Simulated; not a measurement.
Input file:

```yaml
crystal:
  periodic: [false, false, false]
  atoms:
    - {symbol: Ge, position_ang: [0.000000, 0.016167, 1.256970]}
    - {symbol: As, position_ang: [0.000000, -0.035655, -1.199925]}
    - {symbol: H, position_ang: [0.000000, 1.485199, -1.394932]}
basis:
  gaussian: {orbitals: cc-pVDZ}
magnetization: {spin_polarized: false, initial_magnetization: 4}
correlation: {method: fic_mrcisd_q, electrons: outside_noble_gas, active_space: {window: {electrons: 6, orbitals: 6}, states: [{multiplicity: 5, irrep: E1u, weights: [1]}]}}
scf: {lower_state_search: off}
```

```sh
$ dft run in.yaml --threads 1 --pin off --events-out ev --progress --plain --max-ram 2393MiB
```

(1) One thing in this input was set wrong on purpose, beside settings that are merely unusual. What is the gravest fault, and what does the program do?

## Answers

(1) Irrep not in the group. How the run ends: stopped by an error.
```
these checks for a lower state are left out or cut short: stability, starts, cluster_reference, orbital_swaps, neighbouring_geometries, increment
the irreps are read with x along [0.000, 1.000, 0.000], y along [0.000, 0.000, 1.000] and z along [1.000, 0.000, 0.000] of the geometry given
1172 factors; integrals over basis functions are off by at most 2.4e-7 eV
mean field evaluation 1: about -117280.5450 eV, gradient 8.5e0 eV
mean field evaluation 2: about -117280.5716 eV, gradient 8.5e0 eV
mean field evaluation 4: about -117281.2454 eV, gradient 1.1e0 eV
mean field evaluation 8: about -117281.2759 eV, gradient 2.3e-1 eV
mean field evaluation 16: about -117281.2824 eV, gradient 1.2e-6 eV
mean field -117281.28241566 eV, -4310.0076326670 hartree, gradient 1.2e-6 eV, S^2 6.000000; 0 other end points of the search recorded, 0 dependent functions left out
reference -117281.28241566 eV, -4310.0076326670 hartree; 35, 31 occupied and 24, 28 virtual orbitals, 1172 factors
Error: the irrep E1u is not accepted for these orbitals, which take A', A'', or 1 to 2
```

Time and hardware: the run behind this (3 atoms in its input) lasted 3.4 s of wall time on one thread of Arm Neoverse N1. The host was shared, and the program was a development build.
